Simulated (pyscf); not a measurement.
# Four-centre exchange: H₂B–Cl + hydrogen chloride (HCl) → borane (BH₃) + chlorine (Cl–Cl)

Gas phase, singlet surface, charge 0. Bonds broken: B1–Cl2, Cl5–H6. Bonds formed: B1–H6, Cl2–Cl5. PySCF, gas phase, ωB97X-D3(BJ)/def2-SVP geometries. MP2 and CC: frozen core, UHF for open shells. ΔMP2 is the change of the MP2 total energy from the triple- to the quadruple-zeta basis.

Transition state (Å):

```xyz
6

B      0.1158     0.8003     0.3911
Cl     1.1145     0.7172    -1.0911
H      0.7354     1.1901     1.3548
H     -1.0640     0.9341     0.1566
Cl     1.2729    -1.7602    -0.7985
H      0.2060    -0.5535     0.5439
```

One imaginary mode, 1674i cm⁻¹; descent along it reached the two sides named, in the forms told below.

```tsv
bond	change	reactant side (Å)	saddle	product side
B1–Cl2	breaks	1.750	1.789	2.372
Cl5–H6	breaks	1.285	2.097	3.4
B1–H6	forms	3.2	1.365	1.208
Cl2–Cl5	forms	3.6	2.500	2.018
```

Electronic energies relative to the separated reactants (eV):

```
level                             barrier  reaction energy  reverse barrier
--------------------------------  -------  ---------------  ---------------
ωB97X-D3(BJ)/def2-TZVP               4.76            +2.82             1.95
PBE/def2-TZVP                        3.60            +2.75             0.85
r²SCAN/def2-TZVP                     4.00            +2.89             1.11
B3LYP-D3(BJ)/def2-TZVP               4.16            +2.73             1.43
PBE0-D3(BJ)/def2-TZVP                4.23            +2.85             1.38
M06-2X/def2-TZVP                     4.67            +2.80             1.87
ωB97M-D3(BJ)/def2-TZVP               4.65            +2.83             1.81
HF/def2-TZVP                         6.51            +2.88             3.63
MP2/def2-QZVPP                       4.57            +3.00             1.57
CCSD/def2-TZVPP                      4.92            +2.92             2.00
CCSD(T)/def2-TZVPP                   4.44            +2.92             1.52
CCSD(T)/def2-TZVPP + ΔMP2(QZVPP)     4.41            +2.87             1.53
```

With CCSD(T)/def2-TZVPP + ΔMP2(QZVPP) energies and thermal terms (ideal gas, 1 atm, RRHO with modes under 100 cm⁻¹ raised to 100, one conformer, R ln 2 for rigid chiral ones), in eV:

```
T (K)   ΔH‡   ΔG‡     ΔH     ΔG
-----  ----  ----  -----  -----
298    4.30  4.69  +2.85  +2.88
600    4.32  5.08  +2.85  +2.91
900    4.34  5.46  +2.85  +2.94
1200   4.37  5.83  +2.85  +2.97
```

On the product side the descent ends in a complex, 0.22 eV under the separated species and 2.17 eV under the saddle at ωB97X-D3(BJ)/def2-TZVP. The same reactants have a lower exit, to H₂B–Cl + HCl (barrier +0.59 eV at ωB97M-D3(BJ), against +4.65 eV here). This is the saddle that the search found; another between the same sides may lie lower. One closed-shell reference is unstable to symmetry breaking; treat the single-reference values with care. The CCSD(T) − MP2 part came from the unnamed code, without density fitting, on the same reference. The largest closed-shell T1 diagnostic is 0.038, which may signal static correlation.
